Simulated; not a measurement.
The gradient vanishes at this geometry of CH3.

```xyz
4

C      0.0000     0.0000     0.0001
H      1.0611    -0.2223    -0.0781
H     -0.7274    -0.8075    -0.0196
H     -0.3337     1.0299     0.0976
```
Charge 0, spin multiplicity 2.

**Question.** A frequency calculation with PBE/def2-TZVP, unrestricted follows. What does it show?

**Answer.** Minimum. Modes (cm⁻¹): 529, 1357, 1357, 3053, 3231, 3231. At this point <S²> = 0.75.
